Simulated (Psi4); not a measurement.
# Si2H4Cl (SMILES [SiH2][SiH2]Cl): UB3LYP/6-31G(d) (spherical functions), part 2 of 2

Psi4 1.11. Earlier steps stand in the parts before.

## 3. The singlet anion, same level

File input.json:

```json
{
 "schema_name": "qcschema_input",
 "schema_version": 1,
 "molecule": {
  "schema_name": "qcschema_molecule",
  "schema_version": 2,
  "symbols": ["Si", "Si", "Cl", "H", "H", "H", "H"],
  "geometry": [-2.4653367, 0.37246502, -0.92615477, 1.46699439, -0.14664275, 0.95846909, 1.68884824, -3.78833396, 2.32776464, -2.96441337, -1.41805048, -3.03395529, -2.98746803, 3.01921543, -1.72550892, 1.74856358, 1.62724317, 3.11237893, 3.6286521, 0.2056022, -0.79935415],
  "molecular_charge": -1,
  "molecular_multiplicity": 1,
  "fix_symmetry": "c1",
  "fix_com": true,
  "fix_orientation": true
 },
 "driver": "gradient",
 "model": {
  "method": "b3lyp",
  "basis": "6-31G*"
 },
 "keywords": {
  "puream": true,
  "e_convergence": 1e-09,
  "d_convergence": 1e-08,
  "scf_type": "pk",
  "dft_radial_points": 99,
  "dft_spherical_points": 590
 }
}
```

On the command line:

```bash
$ psi4 --qcschema input.json -n 1 --memory 1600MB
```

stdout:

```text
Psi4 1.11 release

gradient() will perform analytic gradient computation.

   => Loading Basis Set <=

    Name: 6-31G*
    Role: ORBITAL
    Keyword: BASIS

         ---------------------------------------------------------
                                   SCF
                              RKS Reference
                        1 Threads,   1525 MiB Core
         ---------------------------------------------------------

  ==> Geometry <==

    Molecular point group: c1
    Full point group: C1

    Geometry (in Bohr), charge = -1, multiplicity = 1:

       Center              X                  Y                   Z               Mass
    ------------   -----------------  -----------------  -----------------  -----------------
         SI          -2.465336700000     0.372465020000    -0.926154770000    27.976926534650
         SI           1.466994390000    -0.146642750000     0.958469090000    27.976926534650
         CL           1.688848240000    -3.788333960000     2.327764640000    34.968852682000
         H           -2.964413370000    -1.418050480000    -3.033955290000     1.007825032230
         H           -2.987468030000     3.019215430000    -1.725508920000     1.007825032230
         H            1.748563580000     1.627243170000     3.112378930000     1.007825032230
         H            3.628652100000     0.205602200000    -0.799354150000     1.007825032230

  Running in c1 symmetry.

  Rotational constants: A =      0.31067  B =      0.06200  C =      0.05337 [cm^-1]
  Rotational constants: A =   9313.72683  B =   1858.65987  C =   1600.13894 [MHz]
  Nuclear repulsion =  181.627483204067971

  Charge       = -1
  Multiplicity = 1
  Electrons    = 50
  Nalpha       = 25
  Nbeta        = 25

  ==> Algorithm <==

  SCF Algorithm Type is PK.
  DIIS enabled.
  MOM disabled.
  Fractional occupation disabled.
  Guess Type is SAD.
  Energy threshold   = 1.00e-09
  Density threshold  = 1.00e-08
  Integral threshold = 1.00e-12

  ==> Primary Basis <==

  Basis Set: 6-31G*
    Blend: 6-31G*
    Number of shells: 32
    Number of basis functions: 62
    Number of Cartesian functions: 65
    Spherical Harmonics?: true
    Max angular momentum: 2

  ==> DFT Potential <==

   => LibXC <=

    Version 7.1.2

   => Composite Functional: B3LYP <=

    B3LYP Hyb-GGA Exchange-Correlation Functional

    Deriv               =              1
    GGA                 =           TRUE
    Meta                =          FALSE

    Exchange Hybrid     =           TRUE
    MP2 Hybrid          =          FALSE

   => Exchange Functionals <=

    0.0800   Slater exchange
    0.7200         Becke 88

   => Exact (HF) Exchange <=

    0.2000               HF

   => Correlation Functionals <=

    0.1900   Vosko, Wilk & Nusair (VWN5_RPA)
    0.8100   Lee, Yang & Parr

   => LibXC Density Thresholds  <==

    XC_HYB_GGA_XC_B3LYP:  1.00E-15

   => Molecular Quadrature <=

    Radial Scheme          =       TREUTLER
    Pruning Scheme         =           NONE
    Nuclear Scheme         =       TREUTLER

    Blocking Scheme        =         OCTREE
    BS radius alpha        =              1
    Pruning alpha          =              1
    Radial Points          =             99
    Spherical Points       =            590
    Total Points           =         387049
    Total Blocks           =           2796
    Max Points             =            256
    Max Functions          =             60
    Weights Tolerance      =       1.00E-15

  ==> Integral Setup <==

  Using in-core PK algorithm.
   Calculation information:
      Number of atoms:                   7
      Number of AO shells:              32
      Number of primitives:             97
      Number of atomic orbitals:        65
      Number of basis functions:        62

      Integral cutoff                 1.00e-12
      Number of threads:                 1

  Performing in-core PK
  Using 3816162 doubles for integral storage.
  We computed 124176 shell quartets total.
  Whereas there are 139656 unique shell quartets.

  ==> DiskJK: Disk-Based J/K Matrices <==

    J tasked:                  Yes
    K tasked:                  Yes
    wK tasked:                  No
    Memory [MiB]:              600
    Schwarz Cutoff:          1E-12

  Cached 100.0% of DFT collocation blocks in 0.531 [GiB].

  Minimum eigenvalue in the overlap matrix is 7.4115325336E-03.
  Reciprocal condition number of the overlap matrix is 1.8141895040E-03.
    Using symmetric orthogonalization.

  ==> Pre-Iterations <==

  SCF Guess: Superposition of Atomic Densities via on-the-fly atomic UHF (no occupation information).

   -------------------------
    Irrep   Nso     Nmo
   -------------------------
     A         62      62
   -------------------------
    Total      62      62
   -------------------------

  ==> Iterations <==

                        Total Energy        Delta E     RMS |[F,P]|

   @RKS iter SAD: -1041.21897640498491   -1.04122e+03   0.00000e+00
   @RKS iter   1: -1041.47427580040562   -2.55299e-01   6.17624e-03 DIIS/ADIIS
   @RKS iter   2: -1041.51830573476491   -4.40299e-02   5.37314e-03 DIIS/ADIIS
   @RKS iter   3: -1041.61655088994553   -9.82452e-02   4.67805e-04 DIIS/ADIIS
   @RKS iter   4: -1041.61715174595656   -6.00856e-04   1.57293e-04 DIIS/ADIIS
   @RKS iter   5: -1041.61722682878940   -7.50828e-05   4.34524e-05 DIIS
   @RKS iter   6: -1041.61723261665134   -5.78786e-06   8.66108e-06 DIIS
   @RKS iter   7: -1041.61723285983362   -2.43182e-07   2.07660e-06 DIIS
   @RKS iter   8: -1041.61723287473274   -1.48991e-08   6.84219e-07 DIIS
   @RKS iter   9: -1041.61723287669452   -1.96178e-09   1.58203e-07 DIIS
   @RKS iter  10: -1041.61723287684686   -1.52340e-10   3.54773e-08 DIIS
   @RKS iter  11: -1041.61723287685550   -8.64020e-12   9.76959e-09 DIIS
  Energy and wave function converged.

  ==> Post-Iterations <==

   Electrons on quadrature grid:
      Ntotal   =   49.9999998262 ; deviation = -1.738e-07

    Orbital Energies [Eh]
    ---------------------

    Doubly Occupied:

       1A   -101.355498     2A    -65.967806     3A    -65.870966
       4A     -9.290487     5A     -7.050660     6A     -7.045091
       7A     -7.044841     8A     -5.127548     9A     -5.035264
      10A     -3.487940    11A     -3.484507    12A     -3.483185
      13A     -3.393775    14A     -3.393690    15A     -3.390398
      16A     -0.666681    17A     -0.372968    18A     -0.290845
      19A     -0.228930    20A     -0.214882    21A     -0.183945
      22A     -0.154161    23A     -0.144528    24A     -0.097977
      25A      0.037388

    Virtual:

      26A      0.160527    27A      0.201624    28A      0.233476
      29A      0.250579    30A      0.283784    31A      0.298539
      32A      0.337625    33A      0.384420    34A      0.387608
      35A      0.396724    36A      0.430974    37A      0.440111
      38A      0.470583    39A      0.538666    40A      0.580295
      41A      0.623034    42A      0.650165    43A      0.701938
      44A      0.707324    45A      0.769271    46A      0.802514
      47A      0.847474    48A      0.859183    49A      0.890041
      50A      0.900912    51A      0.906799    52A      0.919401
      53A      1.027459    54A      1.036631    55A      1.064203
      56A      1.107368    57A      1.125938    58A      1.210970
      59A      1.327634    60A      1.334919    61A      1.363804
      62A      1.465048

    Final Occupation by Irrep:
              A
    DOCC [    25 ]
    NA   [    25 ]
    NB   [    25 ]

  @RKS Final Energy: -1041.61723287685550

   => Energetics <=

    Nuclear Repulsion Energy =            181.6274832040679712
    One-Electron Energy =               -1811.8000510606793796
    Two-Electron Energy =                 646.4548956838550566
    DFT Exchange-Correlation Energy =     -57.8995607040991871
    Empirical Dispersion Energy =           0.0000000000000000
    VV10 Nonlocal Energy =                  0.0000000000000000
    Total Energy =                      -1041.6172328768554962

Computation Completed

Properties will be evaluated at   0.000000,   0.000000,   0.000000 [a0]

Properties computed using the SCF density matrix

 Multipole Moments:

 ------------------------------------------------------------------------------------
     Multipole            Electronic (a.u.)      Nuclear  (a.u.)        Total (a.u.)
 ------------------------------------------------------------------------------------

 L = 1.  Multiply by 2.5417464519 to convert [e a0] to [Debye]
 Dipole X            :        -12.6948647           14.1589620            1.4640973
 Dipole Y            :         58.4203989          -57.8061552            0.6142437
 Dipole Z            :        -37.7184069           37.5779599           -0.1404469
 Magnitude           :                                                    1.5939265

 ------------------------------------------------------------------------------------

	total time  =          6 seconds =       0.10 minutes

         ------------------------------------------------------------
                                   SCF GRAD
         ------------------------------------------------------------

  ==> Geometry <==

    Molecular point group: c1
    Full point group: C1

    Geometry (in Bohr), charge = -1, multiplicity = 1:

       Center              X                  Y                   Z               Mass
    ------------   -----------------  -----------------  -----------------  -----------------
         SI          -2.465336700000     0.372465020000    -0.926154770000    27.976926534650
         SI           1.466994390000    -0.146642750000     0.958469090000    27.976926534650
         CL           1.688848240000    -3.788333960000     2.327764640000    34.968852682000
         H           -2.964413370000    -1.418050480000    -3.033955290000     1.007825032230
         H           -2.987468030000     3.019215430000    -1.725508920000     1.007825032230
         H            1.748563580000     1.627243170000     3.112378930000     1.007825032230
         H            3.628652100000     0.205602200000    -0.799354150000     1.007825032230

  Nuclear repulsion =  181.627483204067971

  ==> Basis Set <==

  Basis Set: 6-31G*
    Blend: 6-31G*
    Number of shells: 32
    Number of basis functions: 62
    Number of Cartesian functions: 65
    Spherical Harmonics?: true
    Max angular momentum: 2

  ==> DirectJKGrad: Integral-Direct SCF Gradients <==

    Gradient:                    1
    J tasked:                  Yes
    K tasked:                  Yes
    wK tasked:                  No
    Integrals threads:           1
    Schwarz Cutoff:          1E-12

  ==> DFT Potential <==

   => LibXC <=

    Version 7.1.2

   => Composite Functional: B3LYP <=

    B3LYP Hyb-GGA Exchange-Correlation Functional

    Deriv               =              1
    GGA                 =           TRUE
    Meta                =          FALSE

    Exchange Hybrid     =           TRUE
    MP2 Hybrid          =          FALSE

   => Exchange Functionals <=

    0.0800   Slater exchange
    0.7200         Becke 88

   => Exact (HF) Exchange <=

    0.2000               HF

   => Correlation Functionals <=

    0.1900   Vosko, Wilk & Nusair (VWN5_RPA)
    0.8100   Lee, Yang & Parr

   => LibXC Density Thresholds  <==

    XC_HYB_GGA_XC_B3LYP:  1.00E-15

   => Molecular Quadrature <=

    Radial Scheme          =       TREUTLER
    Pruning Scheme         =           NONE
    Nuclear Scheme         =       TREUTLER

    Blocking Scheme        =         OCTREE
    BS radius alpha        =              1
    Pruning alpha          =              1
    Radial Points          =             99
    Spherical Points       =            590
    Total Points           =         387049
    Total Blocks           =           2796
    Max Points             =            256
    Max Functions          =             60
    Weights Tolerance      =       1.00E-15

  -Total Gradient:
     Atom            X                  Y                   Z
    ------   -----------------  -----------------  -----------------
       1        0.020354975495     0.009199112324    -0.034202300205
       2        0.027230405900    -0.028047190480     0.034976969822
       3       -0.007785286487     0.022432712693    -0.010201654047
       4       -0.008482641771    -0.000095005405     0.012365020964
       5       -0.007548086049    -0.006711457629     0.008434910540
       6       -0.006063289055    -0.001454337472    -0.004185925146
       7       -0.017704484923     0.004677761989    -0.007185799366

	total time  =          2 seconds =       0.03 minutes

    Psi4 run time: 0:00:07.88
```

The result, in JSON:

```text
{
 "driver": "gradient",
 "model": {
  "method": "b3lyp",
  "basis": "6-31G*"
 },
 "success": true,
 "return_result": [0.020354975495392728, 0.00919911232443398, -0.0342023002047303, 0.027230405899910545, -0.028047190479668548, 0.034976969822113686, -0.007785286486979485, 0.0224327126932099, -0.010201654047229822, -0.008482641771365488, -9.500540484667919e-05, 0.012365020963811382, -0.0075480860492939325, -0.006711457629485648, 0.008434910540297883, -0.006063289055120528, -0.0014543374720052404, -0.004185925145766267, -0.017704484923149827, 0.004677761989276656, -0.0071857993657998],
 "properties": {
  "calcinfo_nbasis": 62,
  "calcinfo_nmo": 62,
  "calcinfo_nalpha": 25,
  "calcinfo_nbeta": 25,
  "calcinfo_natom": 7,
  "nuclear_repulsion_energy": 181.62748320406797,
  "return_energy": -1041.6172328768555,
  "return_gradient": [0.020354975495392728, 0.00919911232443398, -0.0342023002047303, 0.027230405899910545, -0.028047190479668548, 0.034976969822113686, -0.007785286486979485, 0.0224327126932099, -0.010201654047229822, -0.008482641771365488, -9.500540484667919e-05, 0.012365020963811382, -0.0075480860492939325, -0.006711457629485648, 0.008434910540297883, -0.006063289055120528, -0.0014543374720052404, -0.004185925145766267, -0.017704484923149827, 0.004677761989276656, -0.0071857993657998],
  "scf_one_electron_energy": -1811.8000510606794,
  "scf_two_electron_energy": 646.454895683855,
  "scf_xc_energy": -57.89956070409919,
  "scf_dipole_moment": [1.4640972994820487, 0.6142436822091142, -0.14044694558386084],
  "scf_total_energy": -1041.6172328768555,
  "scf_total_gradient": [0.020354975495392728, 0.00919911232443398, -0.0342023002047303, 0.027230405899910545, -0.028047190479668548, 0.034976969822113686, -0.007785286486979485, 0.0224327126932099, -0.010201654047229822, -0.008482641771365488, -9.500540484667919e-05, 0.012365020963811382, -0.0075480860492939325, -0.006711457629485648, 0.008434910540297883, -0.006063289055120528, -0.0014543374720052404, -0.004185925145766267, -0.017704484923149827, 0.004677761989276656, -0.0071857993657998],
  "scf_iterations": 11
 }
}
```

It took 8.7 s on 1 thread of AMD EPYC 9R45 (Zen 5), shared host; peak memory 0.81 GiB.

## 4. What came out

The summary covers parts 1 to 2.

At UB3LYP/6-31G* (spherical functions):

```
                                                            quantity           value
                                       doublet Si2H4Cl: total energy  -1041.57564 Eh
                                      doublet Si2H4Cl: dipole moment          1.72 D
                 doublet Si2H4Cl: HOMO energy (highest over α and β)        -6.15 eV
                  doublet Si2H4Cl: LUMO energy (lowest over α and β)        -3.23 eV
                                               doublet Si2H4Cl: ⟨S²⟩           0.752
                           doublet Si2H4Cl: largest force on an atom      0.523 eV/Å
                                         singlet anion: total energy  -1041.61723 Eh
                                          singlet anion: HOMO energy         1.02 eV
                                          singlet anion: LUMO energy         4.37 eV
singlet anion: HOMO–LUMO gap (to an unbound level, set by the basis)         3.35 eV
                             singlet anion: largest force on an atom      2.697 eV/Å
                   vertical electron affinity (to the singlet anion)        1.132 eV
```

**Reading.** At fixed nuclei the extra electron is bound by 1.13 eV (109 kJ/mol). The basis has no diffuse functions, so the error can be as large as this value. The largest force (doublet Si2H4Cl) is 0.52 eV/Å: the shape isn't a stationary point for this species at this level. The HOMO (singlet anion) lies at positive energy, 1.02 eV; only total energies tell whether the electron is bound.
